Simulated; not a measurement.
in.yaml

```yaml
crystal:
  periodic: [false, false, false]
  atoms:
    - {symbol: Ti, position_ang: [0.000000, 0.000000, 0.000000]}
    - {symbol: H, position_ang: [0.000000, 0.000000, 3.188000]}
basis:
  gaussian: {orbitals: def2-TZVP}
total_charge: 1
magnetization: {spin_polarized: false, initial_magnetization: 2}
correlation: {method: sc_nevpt2, electrons: outside_noble_gas, active_space: {window: {electrons: 4, orbitals: 4}, states: [{multiplicity: 3, weights: [1, 1]}], root: 5}}
```

```sh
$ dft run in.yaml --threads 1 --pin off --events-out ev --progress --plain --max-ram 2393MiB
```

(1) How does this run end?

Answers

(1) Refused. The input was made wrong on purpose (root beyond the states), so the run isn't a sound calculation of what was asked.
```
Error: the active space averages no state 5, counted from zero
```

The run behind this (2 atoms in its input) lasted 0.03 s of wall time on one thread of Arm Neoverse V1. The host was shared, so the time is rough. The program was a development build.
